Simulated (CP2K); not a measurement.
# CF (SMILES [C]F): UHF/STO-3G

Aim: the vertical ionisation energy of CF at UHF/STO-3G, from 2 runs. 

The calculation is run with CP2K 2026.2.

6 further runs of the same task are left out: 3 that didn't finish, 3 set aside as unsound or not needed.

### 1 Starting point

CF: 2 atoms, total charge 0, spin state doublet. SMILES: `[C]F`. The coordinates come from a PBE0-D4/def2-TZVP relaxation.

Bond lengths: C1–F2 1.268 Å.

### 2 A single-point energy at UHF/STO-3G

The input, job.inp:

```
&GLOBAL
    PROJECT job
    RUN_TYPE ENERGY
    PRINT_LEVEL MEDIUM
&END GLOBAL

&FORCE_EVAL
    METHOD QUICKSTEP
    &DFT
        BASIS_SET_FILE_NAME ./sto_3g.basis
        POTENTIAL_FILE_NAME POTENTIAL
        CHARGE 0
        MULTIPLICITY 2
        UNRESTRICTED_KOHN_SHAM T
        &QS
            METHOD GAPW
            EPS_DEFAULT 1.0E-10
        &END QS
        &MGRID
            CUTOFF 280
            REL_CUTOFF 50
            NGRIDS 4
        &END MGRID
        &POISSON
            PERIODIC NONE
            POISSON_SOLVER MULTIPOLE
        &END POISSON
        ! self-consistent field
        &SCF
            SCF_GUESS ATOMIC
            EPS_SCF 1.0E-07
            MAX_SCF 150
            ADDED_MOS 5
            &DIAGONALIZATION
                ALGORITHM STANDARD
            &END DIAGONALIZATION
            &MIXING
                METHOD DIRECT_P_MIXING
                ALPHA 0.4
            &END MIXING
        &END SCF
        ! functional
        &XC
            &XC_FUNCTIONAL NONE
            &END XC_FUNCTIONAL
            &HF
                FRACTION 1
                &SCREENING
                    EPS_SCHWARZ 1.0E-10
                    SCREEN_ON_INITIAL_P F
                &END SCREENING
                &INTERACTION_POTENTIAL
                    POTENTIAL_TYPE COULOMB
                &END INTERACTION_POTENTIAL
                &MEMORY
                    MAX_MEMORY 1050
                &END MEMORY
            &END HF
        &END XC
        &PRINT
            &MOMENTS
                PERIODIC F
                REFERENCE COM
                MAX_MOMENT 1
            &END MOMENTS
            &MO ON
                ENERGIES T
                OCCUPATION_NUMBERS T
                NDIGITS 6
                &EACH
                    QS_SCF 0
                &END EACH
                ADD_LAST NUMERIC
            &END MO
            &LOWDIN ON
            &END LOWDIN
            &HIRSHFELD OFF
            &END HIRSHFELD
        &END PRINT
    &END DFT
    &SUBSYS
        &CELL
            ABC [angstrom] 7 7 8.3
            PERIODIC NONE
        &END CELL
        &COORD
            C      3.500000     3.500000     3.515880
            F      3.500000     3.500000     4.784120
        &END COORD
        &KIND C
            BASIS_SET STO-3G
            POTENTIAL ALL
            LEBEDEV_GRID 194
            RADIAL_GRID 100
        &END KIND
        &KIND F
            BASIS_SET STO-3G
            POTENTIAL ALL
            LEBEDEV_GRID 194
            RADIAL_GRID 100
        &END KIND
    &END SUBSYS
&END FORCE_EVAL
```

Run with:

```
$ OMP_NUM_THREADS=1 cp2k.psmp -i job.inp > job.out 2>&1
```

What it wrote:

```text
CP2K| version string:                                       CP2K version 2026.2
 CP2K| Input file name                                                   job.inp

 GLOBAL| Basis set file name                                      ./sto_3g.basis
 GLOBAL| Potential file name                                           POTENTIAL
 GLOBAL| Coordinate file name                                      __STD_INPUT__
 GLOBAL| Method name                                                        CP2K
 GLOBAL| Project name                                                        job
 GLOBAL| Run type                                                         ENERGY
 GLOBAL| FFT library                                                       FFTW3
 GLOBAL| Diagonalization library                                       ScaLAPACK
 GLOBAL| Global print level                                               MEDIUM
 GLOBAL| Total number of message passing processes                             1
 GLOBAL| Number of threads for this process                                    1
 GLOBAL| CPU model name                                                  UNKNOWN

 CELL| Volume [angstrom^3]:                                           406.700000
 CELL| Vector a [angstrom]:       7.000     0.000     0.000   |a| =     7.000000
 CELL| Vector b [angstrom]:       0.000     7.000     0.000   |b| =     7.000000
 CELL| Vector c [angstrom]:       0.000     0.000     8.300   |c| =     8.300000
 CELL| Angle (b,c), alpha [degree]:                                    90.000000
 CELL| Angle (a,c), beta  [degree]:                                    90.000000
 CELL| Angle (a,b), gamma [degree]:                                    90.000000
 CELL| Numerically orthorhombic:                                             YES
 CELL| Periodicity                                                          NONE

 GENERATE|  Preliminary Number of Bonds generated:                             0
 GENERATE|  Achieved consistency in connectivity generation.

 PW_GRID| Information for grid number                                          1
 PW_GRID| Cutoff [a.u.]                                                     46.2
 PW_GRID| spherical cutoff:                                                   NO
 PW_GRID|   Bounds   1              0      49                Points:          50
 PW_GRID|   Bounds   2              0      49                Points:          50
 PW_GRID|   Bounds   3              0      49                Points:          50
 PW_GRID| Volume element (a.u.^3)  0.2196E-01     Volume (a.u.^3)      2744.5477
 PW_GRID| Grid span                                                    HALFSPACE

 *** WARNING in qs_environment.F:2191 :: More ADDED_MOs requested for beta ***
 *** spin than available.                                                  ***

 *** WARNING in qs_environment.F:2210 :: More added MOs requested than     ***
 *** available. The full set of unoccupied MOs will be used. Use           ***
 *** 'ADDED_MOS -1' to always use all available MOs and to get rid of this ***
 *** warning.                                                              ***

 DFT| Spin unrestricted (spin-polarized) Kohn-Sham calculation               UKS
 DFT| Multiplicity                                                             2
 DFT| Number of spin states                                                    2
 DFT| Charge                                                                   0
 DFT| Self-interaction correction (SIC)                                       NO
 DFT| Cutoffs: density                                              1.000000E-10
 DFT|          gradient                                             1.000000E-10
 DFT|          tau                                                  1.000000E-10
 DFT|          cutoff_smoothing_range                               0.000000E+00
 DFT| XC density smoothing                                                  NONE
 DFT| XC derivatives                                                          PW

 FUNCTIONAL| NO EXCHANGE-CORRELATION FUNCTIONAL USED.

 QS| Method:                                                                GAPW
 QS| Density plane wave grid type                        NON-SPHERICAL FULLSPACE
 QS| Number of grid levels:                                                    4
 QS| Density cutoff [a.u.]:                                                140.0
 QS| Multi grid cutoff [a.u.]: 1) grid level                               140.0
 QS|                           2) grid level                                46.7
 QS|                           3) grid level                                15.6
 QS|                           4) grid level                                 5.2
 QS| Grid level progression factor:                                          3.0
 QS| Relative density cutoff [a.u.]:                                        25.0
 QS| Interaction thresholds: eps_pgf_orb:                                1.0E-05
 QS|                         eps_filter_matrix:                          0.0E+00
 QS|                         eps_core_charge:                            1.0E-12
 QS|                         eps_rho_gspace:                             1.0E-10
 QS|                         eps_rho_rspace:                             1.0E-10
 QS|                         eps_gvg_rspace:                             1.0E-05
 QS|                         eps_ppl:                                    1.0E-02
 QS|                         eps_ppnl:                                   1.0E-07
 QS| GAPW|      One center basis from orbital basis primitives
 QS| GAPW|                   eps_fit:                                    1.0E-04
[... 173 lines left out ...]
  Step     Update method      Time    Convergence         Total energy    Change
[... 1 line left out ...]
  Decoupling Energy:                                               0.0000006109
[... 2 lines left out ...]
  Decoupling Energy:                                               0.0000000582
[... 1 line left out ...]
  Decoupling Energy:                                               0.0000004184
[... 1 line left out ...]
  Decoupling Energy:                                               0.0000033028
[... 1 line left out ...]
  Decoupling Energy:                                               0.0000071897
[... 1 line left out ...]
  Decoupling Energy:                                               0.0000108350
[... 1 line left out ...]
  Decoupling Energy:                                               0.0000202544
[... 1 line left out ...]
  Decoupling Energy:                                               0.0000213466
[... 1 line left out ...]
  Decoupling Energy:                                               0.0000204779
[... 1 line left out ...]
  Decoupling Energy:                                               0.0000206961
[... 1 line left out ...]
  Decoupling Energy:                                               0.0000208093
[... 1 line left out ...]
  Decoupling Energy:                                               0.0000207937
[... 1 line left out ...]
  Decoupling Energy:                                               0.0000208015
[... 1 line left out ...]
  Decoupling Energy:                                               0.0000208011
[... 1 line left out ...]
  Decoupling Energy:                                               0.0000208011
[... 1 line left out ...]
  Decoupling Energy:                                               0.0000208009
[... 1 line left out ...]
  Decoupling Energy:                                               0.0000208010
[... 1 line left out ...]
  Decoupling Energy:                                               0.0000208010
    18 DIIS/Diag.  0.15E-06    0.1     0.00000012      -135.3038013306 -1.14E-13
  Decoupling Energy:                                               0.0000208010
    19 DIIS/Diag.  0.16E-06    0.1     0.00000011      -135.3038013306 -1.42E-13
  Decoupling Energy:                                               0.0000208010
    20 DIIS/Diag.  0.16E-06    0.1     0.00000012      -135.3038013306  1.71E-13
  Decoupling Energy:                                               0.0000208010
    21 DIIS/Diag.  0.15E-06    0.1     0.00000010      -135.3038013306 -1.99E-13

  *** SCF run converged in    21 steps ***

  Electronic density on regular grids:        -10.9517139455        4.0482860545
  Core density on regular grids:               15.0000000000        0.0000000000
  Hard and soft densities (Lebedev):          -16.6905936752      -12.6422837163
  Total Rho_soft + Rho1_hard - Rho1_soft      -15.0000239044
  Total charge density (r-space):              -0.0000239044
  Total Rho_soft + Rho0_soft (g-space):        -0.0000240141

  Overlap energy of the core charge distribution:               0.00000013074683
  Self energy of the core charge distribution:               -133.67613630384938
  Core Hamiltonian energy:                                    -10.72869276399714
  Hartree energy:                                              22.03520427338350
  Exchange-correlation energy:                                  0.00000000000000
  Hartree-Fock Exchange energy:                               -15.40950977315437

  GAPW| Exc from hard and soft atomic rho1:                     0.00000000000000
  GAPW| local Eh = 1 center integrals:                          2.47533310624257

  Total energy:                                              -135.30380133062800

 MO| ALPHA EIGENVALUES AND OCCUPATION NUMBERS
 MO|
 MO|  Index      Eigenvalue [a.u.]        Eigenvalue [eV]             Occupation
 MO|      1             -26.057615            -709.063766               1.000000
 MO|      2             -11.026746            -300.053020               1.000000
 MO|      3              -1.615639             -43.963767               1.000000
[... 6 lines of this table left out ...]
 MO|     10               0.701506              19.088949               0.000000
 MO| Sum:                                                               8.000000
 MO| E(Fermi):           -0.277369 a.u.         -7.547585 eV
 MO| Band gap:            0.528031 a.u.         14.368463 eV

 MO| BETA EIGENVALUES AND OCCUPATION NUMBERS
 MO|
 MO|  Index      Eigenvalue [a.u.]        Eigenvalue [eV]             Occupation
 MO|      1             -26.054792            -708.986941               1.000000
 MO|      2             -11.004055            -299.435566               1.000000
 MO|      3              -1.599953             -43.536933               1.000000
[... 6 lines of this table left out ...]
 MO|     10               0.744633              20.262502               0.000000
 MO| Sum:                                                               7.000000
 MO| E(Fermi):           -0.397688 a.u.        -10.821641 eV
 MO| Band gap:            0.687223 a.u.         18.700284 eV

  Integrated spin density:                                          0.9999957601
  Integrated absolute spin density:                                 1.0360002833
  Ideal and single determinant S**2 :                    0.750000       0.753288

 !-----------------------------------------------------------------------------!
                     Mulliken Population Analysis

 #  Atom  Element  Kind  Atomic population (alpha,beta) Net charge  Spin moment
       1     C        1         3.421168     2.461105     0.117727     0.960063
       2     F        2         4.578832     4.538895    -0.117727     0.039937
 # Total charge and spin        8.000000     7.000000     0.000000     1.000000

 !-----------------------------------------------------------------------------!

 LOWDIN POPULATION ANALYSIS

 #  Atom  Element  Kind  Atomic population (alpha,beta) Net charge  Spin moment
       1     C        1         3.468252     2.518622     0.013127     0.949630
       2     F        2         4.531748     4.481378    -0.013127     0.050370
 # Total charge and spin        8.000000     7.000000    -0.000000     1.000000

 ELECTRIC/MAGNETIC MOMENTS
  Reference Point [Bohr]              6.61404147      6.61404147      8.11239566
  Charges
    Electronic=    -15.00000000    Core=    15.00000000    Total=     0.00000000
  Dipoles are based on the traditional operator.
  Dipole moment [Debye]
    X= -0.6428220E-10 Y= -0.6423783E-10 Z=  0.7094156E+00  Total=      0.7094156

 ENERGY| Total FORCE_EVAL ( QS ) energy [hartree]           -135.303801330628005

 MEMORY| Estimated peak process memory [MiB]                                 316

 -------------------------------------------------------------------------------
 ----                             MULTIGRID INFO                            ----
 -------------------------------------------------------------------------------
 count for grid        1:           1183          cutoff [a.u.]          140.00
 count for grid        2:            183          cutoff [a.u.]           46.67
 count for grid        3:             33          cutoff [a.u.]           15.56
 count for grid        4:              0          cutoff [a.u.]            5.19
 total gridlevel count  :           1399

 -------------------------------------------------------------------------------
 -                                                                             -
 -                                T I M I N G                                  -
 -                                                                             -
 -------------------------------------------------------------------------------
 SUBROUTINE                       CALLS  ASD         SELF TIME        TOTAL TIME
                                MAXIMUM       AVERAGE  MAXIMUM  AVERAGE  MAXIMUM
 CP2K                                 1  1.0    0.007    0.007    3.101    3.101
 qs_energies                          1  2.0    0.000    0.000    2.953    2.953
 scf_env_do_scf                       1  3.0    0.000    0.000    2.864    2.864
 scf_env_do_scf_inner_loop           21  4.0    0.001    0.001    2.864    2.864
 fft_wrap_pw1pw2                    430  9.3    0.004    0.004    2.151    2.151
 fft_wrap_pw1pw2_140                172 10.1    0.021    0.021    1.949    1.949
 qs_ks_update_qs_env                 21  5.0    0.000    0.000    1.677    1.677
 rebuild_ks_matrix                   21  6.0    0.000    0.000    1.676    1.676
 qs_ks_build_kohn_sham_matrix        21  7.0    0.002    0.002    1.676    1.676
 fft3d_s                            431 11.3    1.379    1.379    1.388    1.388
 qs_rho_update_rho_low               22  5.0    0.000    0.000    1.230    1.230
 calculate_rho_elec                  44  6.0    0.060    0.060    1.229    1.229
 density_rs2pw                       44  7.0    0.002    0.002    1.125    1.125
 sum_up_and_integrate                21  8.0    0.000    0.000    0.713    0.713
 integrate_v_rspace                  42  9.0    0.001    0.001    0.712    0.712
 -------------------------------------------------------------------------------

 -------------------------------------------------------------------------------
```

Wall time 3.6 s (1 thread of Arm Neoverse V2, shared host); peak memory 0.31 GiB.

[end of part 1 of 2]
